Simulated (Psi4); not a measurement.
**B3LYP/def2-TZVP (sweep point 7) run of PN (phosphorus nitride)**

Aim: the vertical singlet–triplet gap of PN (phosphorus nitride) at B3LYP/def2-TZVP (sweep point 7), from 2 runs. 

Program for the calculation: Psi4 1.11.

4 further runs of the same task are left out: 4 set aside as unsound or not needed.

## Step 1: The system as given

PN has 2 atoms, charge 0, and is taken as a singlet. As SMILES, `N#P`. The bond length is the measured one.

Bond lengths: N1–P2 1.491 Å.

## Step 2: The energy at B3LYP/def2-TZVP (sweep point 7)

calc.inp

```
memory 1600 mb

molecule {
  0 1
  N      0.00000000     0.00000000     0.00000000
  P      0.00000000     0.00000000     2.81732843
  units bohr
  symmetry c1
}

set {
  basis                def2-TZVP
  puream               true
  scf_type             pk
  dft_radial_points    99
  dft_spherical_points 590
  d_convergence        1e-10
  e_convergence        1e-10
}

energy("b3lyp")
```

The run is started by

```sh
psi4 calc.inp calc.out -n 1
```

calc.out:

```text
[...]
  Running in c1 symmetry.
[...]
  Nuclear repulsion =   37.269350240433290
[...]
  Multiplicity = 1
[...]
  Nalpha       = 11
  Nbeta        = 11
[...]
    Number of basis functions: 68
[...]
   @RKS iter   1:  -395.67985750653463   -5.89665e-02   1.44083e-02 DIIS/ADIIS
[...]
   @RKS iter  13:  -396.11579659957005   -1.70530e-13   3.85898e-11 DIIS
[...]
    Orbital Energies [Eh]
    ---------------------
    Doubly Occupied:
       1A    -77.103643     2A    -14.351340     3A     -6.592439
       4A     -4.753423     5A     -4.753423     6A     -4.748451
       7A     -0.853805     8A     -0.498337     9A     -0.337971
      10A     -0.337971    11A     -0.330316
[...]
  @RKS Final Energy:  -396.11579659957005
   => Energetics <=
    Nuclear Repulsion Energy =             37.2693502404332904
    One-Electron Energy =                -620.1412225598484156
    Two-Electron Energy =                 211.0072756862562358
    DFT Exchange-Correlation Energy =     -24.2511999664110931
    Empirical Dispersion Energy =           0.0000000000000000
    VV10 Nonlocal Energy =                  0.0000000000000000
    Total Energy =                       -396.1157965995700465
[...]
 Multipole Moments:
 ------------------------------------------------------------------------------------
     Multipole            Electronic (a.u.)      Nuclear  (a.u.)        Total (a.u.)
 ------------------------------------------------------------------------------------
 L = 1.  Multiply by 2.5417464519 to convert [e a0] to [Debye]
 Dipole X            :         -0.0000000            0.0000000           -0.0000000
 Dipole Y            :          0.0000000            0.0000000            0.0000000
 Dipole Z            :          1.5560265           -0.4240837            1.1319427
 Magnitude           :                                                    1.1319427
[...]
```

Run time: 5.4 s. Hardware: 1 thread of Intel Xeon Platinum 8375C at 2.90GHz (Ice Lake), shared host; peak memory 0.45 GiB.

## Step 3: The triplet, same level

input.inp

```
memory 1.6 GB

molecule {
  0 3
  N      0.00000000     0.00000000     0.00000000
  P      0.00000000     0.00000000     2.81732843
  units au
  symmetry c1
}

set {
  reference            uks
  puream               true
  scf_type             pk
  dft_radial_points    99
  dft_spherical_points 590
  d_convergence        1e-10
  e_convergence        1e-10
  maxiter              100
}

energy('b3lyp/def2-TZVP')
```

The run is started by

```sh
psi4 -i input.inp -o input.out -n 1
```

input.out:

```text
[...]
  Running in c1 symmetry.
[...]
  Nuclear repulsion =   37.269350240433290
[...]
  Multiplicity = 3
[...]
  Nalpha       = 12
  Nbeta        = 10
[...]
    Number of basis functions: 68
[...]
   @UKS iter   1:  -395.58528871129408    3.56023e-02   1.33930e-02 ADIIS/DIIS
[...]
   @UKS iter  17:  -395.97222292933174    3.41061e-13   3.70091e-11 DIIS
[...]
   @S^2 Observed:                2.016763501E+00
[...]
    Orbital Energies [Eh]
    ---------------------
    Alpha Occupied:
       1A    -77.120680     2A    -14.385247     3A     -6.603543
       4A     -4.767427     5A     -4.764382     6A     -4.761736
       7A     -0.896940     8A     -0.543903     9A     -0.402147
      10A     -0.378223    11A     -0.364700    12A     -0.181285
    Alpha Virtual:
      13A     -0.110298    14A      0.032588    15A      0.216686
      16A      0.217562    17A      0.217836    18A      0.252717
      19A      0.253236    20A      0.256103    21A      0.354304
      22A      0.355777    23A      0.361817    24A      0.383883
      25A      0.385113    26A      0.484608    27A      0.748523
[...]
  @UKS Final Energy:  -395.97222292933174
   => Energetics <=
    Nuclear Repulsion Energy =             37.2693502404332904
    One-Electron Energy =                -619.6899165197414732
    Two-Electron Energy =                 210.7083041779590360
    DFT Exchange-Correlation Energy =     -24.2599608279825993
    Empirical Dispersion Energy =           0.0000000000000000
    VV10 Nonlocal Energy =                  0.0000000000000000
    Total Energy =                       -395.9722229293317923
[...]
 Multipole Moments:
 ------------------------------------------------------------------------------------
     Multipole            Electronic (a.u.)      Nuclear  (a.u.)        Total (a.u.)
 ------------------------------------------------------------------------------------
 L = 1.  Multiply by 2.5417464519 to convert [e a0] to [Debye]
 Dipole X            :         -0.0000000            0.0000000           -0.0000000
 Dipole Y            :          0.0000000            0.0000000            0.0000000
 Dipole Z            :          0.9376173           -0.4240837            0.5135335
 Magnitude           :                                                    0.5135335
[...]
```

It took 9 s on 1 thread of Intel Xeon Platinum 8375C at 2.90GHz (Ice Lake), shared host; peak memory 0.45 GiB.

## Step 4: Outcome

Level: B3LYP/def2-TZVP (sweep point 7).

| quantity | value |
| --- | --- |
| singlet: total energy | -396.11580 Eh |
| singlet: dipole moment | 2.88 D |
| singlet: HOMO energy | -8.99 eV |
| singlet: LUMO energy | -2.57 eV |
| singlet: HOMO–LUMO gap | 6.41 eV |
| triplet: total energy | -395.97222 Eh |
| triplet: dipole moment | 1.31 D |
| triplet: HOMO energy (highest over α and β) | -4.93 eV |
| triplet: ⟨S²⟩ | 2.017 |
| vertical energy of the triplet above the singlet | 3.907 eV |

What this shows: At this shape the triplet lies 3.91 eV (90 kcal/mol) above the singlet.
